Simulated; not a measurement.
## Relaxing BaPb₂

Computed with DFT PBE, scalar-relativistic, plane waves, PAW. Cutoff 420 eV, Γ-centred k mesh, Gaussian smearing, no spin polarisation in the final step.

BaPb₂ was placed on the CaC2 structure type (I4/mmm, No. 139), with Ba in place of Ca, Pb in place of C, at a guessed volume.

```
CELL_PARAMETERS angstrom
-2.51724 2.51724 4.12853
2.51724 -2.51724 4.12853
2.51724 2.51724 -4.12853
ATOMIC_POSITIONS crystal
Ba 0.00000 0.00000 0.00000
Pb 0.59300 0.59300 0.00000
Pb 0.40700 0.40700 0.00000
```

Cell and atoms relax at zero pressure; the relaxation can't lower the symmetry of the start. After a coarse first stage the cell is made exact in the group found at 0.06 Å.

Formation energies are uncorrected and refer to the elements' standard structures at the same level.

Q: Describe the relaxed structure.

A: It keeps I4/mmm (No. 139). The result has the CaC2 structure. Conventional cell: a = 4.902 Å, c = 9.846 Å. Ba has 2 Pb at 3.37 Å and 8 Pb at 3.80 Å; Pb is coordinated by 1 Pb at 3.11 Å, 1 Ba at 3.37 Å, 4 Ba at 3.80 Å and 4 Pb at 3.91 Å.

Space group I4/mmm (No. 139). a = 4.902 Å, b = 4.902 Å, c = 9.846 Å, α = 90.00°, β = 90.00°, γ = 90.00°
```csv
atom,site,symmetry,x,y,z
Ba,2a,4/mmm,0.0000,0.0000,0.0000
Pb,4e,4mm,0.5000,0.5000,0.1580
```

Q: What are its volume, energy, density and gap?

A: The volume per atom is 39.43 Å³. The density is 7.74 g/cm³, the energy over the elements is -0.28 eV/atom and the gap on the 14×14×14 mesh is 0 eV (a metal).

The final run used a 14×14×14 mesh on its 3-atom cell and 0.10 eV smearing. For metals, differences of a few meV/atom aren't resolved. Spin–orbit coupling is left out. Symmetry constrained the relaxation, so the result can be a saddle point.

Cost: 3 runs of about 3 core-minutes in all, on Intel Xeon Platinum 8375C (Ice Lake) (shared hosts).